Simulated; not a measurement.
Input file:

```yaml
crystal:
  periodic: [false, false, false]
  atoms:
    - {symbol: Si, position_ang: [0.000863, -0.081271, -0.080706]}
    - {symbol: H, position_ang: [-0.038166, 3.593461, 3.568521]}
    - {symbol: H, position_ang: [-0.015634, -1.158903, 1.004280]}
    - {symbol: H, position_ang: [0.017360, 0.996362, -1.165693]}
    - {symbol: H, position_ang: [0.012388, -1.166378, -1.158282]}
basis:
  gaussian: {orbitals: STO-3G}
magnetization: {spin_polarized: false, initial_magnetization: 2}
correlation: {method: fic_nevpt4_sd, electrons: outside_noble_gas, active_space: {window: {electrons: 4, orbitals: 5}, states: [{multiplicity: 3, weights: [1, 0.5]}], root: 0}}
scf: {lower_state_search: off}
```

```sh
$ dft run in.yaml --threads 1 --pin off --events-out ev --progress --plain --max-ram 2393MiB
```

Log:

```
these checks for a lower state are left out or cut short: stability, starts, cluster_reference, orbital_swaps, neighbouring_geometries, increment
194 factors; integrals over basis functions are off by at most 2.5e-8 eV
mean field evaluation 1: about -7826.3655 eV, gradient 6.6e0 eV
mean field evaluation 2: about -7826.3639 eV, gradient 6.5e0 eV
mean field evaluation 4: about -7826.6097 eV, gradient 1.8e-1 eV
mean field evaluation 8: about -7826.6098 eV, gradient 5.5e-6 eV
mean field -7826.60983744 eV, -287.6226064591 hartree, gradient 5.5e-6 eV, S^2 2.000000; 0 other end points of the search recorded, 0 dependent functions left out
reference -7826.60983744 eV, -287.6226064591 hartree; 10, 8 occupied and 3, 5 virtual orbitals, 194 factors
state -7827.09517334 eV, -287.6404422246 hartree
state -7825.39195018 eV, -287.5778499280 hartree
state -7827.09517334 eV, -287.6404422246 hartree; corrected -7828.57364613 eV, -287.6947750975 hartree
state -7825.39195018 eV, -287.5778499280 hartree; corrected -7826.69270148 eV, -287.6256516564 hartree
Total energy: -7828.57364613 eV, -287.6947750975 hartree
Checks for a lower state left out: stability, starts, cluster_reference, orbital_swaps, neighbouring_geometries, increment
```

Ran on 1 thread of Arm Neoverse V1, shared host: 0.36 s wall, 0.16 GiB peak host memory.
